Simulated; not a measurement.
**How the cohesive energy of PdS2 (Pbca, No. 61) moves with the method**

No measured value is used here.

```
level (code)           value (eV/atom)  cell (Å³/atom)
---------------------  ---------------  --------------
LDA                      4.63           17.61
PBE                      3.56           22.51
PBEsol                   4.07           18.87
PBE-D3(BJ)               3.93           18.25
r²SCAN                   3.67           20.08
r²SCAN+rVV10             3.86           19.10
```

Free atoms are spin-polarised, in the lowest state found; at levels without +SOC their spin–orbit coupling is left out.  LDA: the run has no spin polarisation, which suits the low-spin d⁸ Pd(II) of this compound. PBE: the cell is over a tenth larger than the published one , since PBE lacks the dispersion that holds the layers together: the c axis is 8.80 Å, against 7.11 Å with D3(BJ). Each level is taken at its own relaxed cell. Cutoffs differ between the levels. The program's density-functional and Hartree–Fock values are scalar-relativistic unless marked +SOC, with PAW data made under PBE.

The program is a quantum-chemistry and plane-wave code.
